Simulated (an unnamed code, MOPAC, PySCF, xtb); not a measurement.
Pair of molecules: HF (SMILES F) (first 2 atoms) with CH4 (SMILES C); geometry from B3LYP-D3(BJ)/def2-TZVP, rigid monomers moved along the line of their centres of mass till H2···C3 is 2.06 Å.
(charge 0, multiplicity 1):
```json
[
 {"atom": "F", "x (Å)": "-0.3093", "y (Å)": "-0.0240", "z (Å)": "-0.3173"},
 {"atom": "H", "x (Å)": "-0.2490", "y (Å)": "-0.0113", "z (Å)": "0.6076"},
 {"atom": "C", "x (Å)": "-0.0604", "y (Å)": "-0.0316", "z (Å)": "2.6626"},
 {"atom": "H", "x (Å)": "-0.2637", "y (Å)": "0.9848", "z (Å)": "2.3228"},
 {"atom": "H", "x (Å)": "0.0170", "y (Å)": "-0.0249", "z (Å)": "3.7482"},
 {"atom": "H", "x (Å)": "-0.8753", "y (Å)": "-0.6973", "z (Å)": "2.3757"},
 {"atom": "H", "x (Å)": "0.8825", "y (Å)": "-0.3878", "z (Å)": "2.2466"}
]
```

Counterpoise-corrected where a basis set is named; no monomer relaxation.

Frozen-core correlation. CBS(a, b) extrapolates the correlation energy as X⁻³ and adds the Hartree–Fock energy of set b. The state that AM1 reach isn't checked.

The values were computed with the unnamed code (Gaussian basis) for Hartree–Fock, density functionals and correlated methods; MOPAC for AM1 (differences of heats of formation); PySCF for the dispersion terms; xtb for the GFN methods. Each number belongs to the level named beside it.

| level | interaction energy (kcal/mol) |
|---|---|
| AM1 | 1.80 |
| GFN1-xTB | -0.71 |
| HF/aug-cc-pVTZ | 0.95 |
| PBE-D3(BJ)/def2-TZVPPD | -1.93 |
| r2SCAN-D3(BJ)/def2-TZVPPD | -1.95 |
| PBE0-D4/def2-TZVPPD | -1.63 |
| SCS-MP2/aug-cc-pVTZ | -0.43 |
| CCSD(T)/aug-cc-pVTZ | … |
| CCSD(T)/CBS(aug-cc-pVDZ, aug-cc-pVTZ) | … |

Problem. What belongs in the gaps?

Solution. 
- CCSD(T)/aug-cc-pVTZ, interaction energy (kcal/mol): -1.07
- CCSD(T)/CBS(aug-cc-pVDZ, aug-cc-pVTZ), interaction energy (kcal/mol): -1.32

The unnamed code is a quantum-chemistry and plane-wave program.
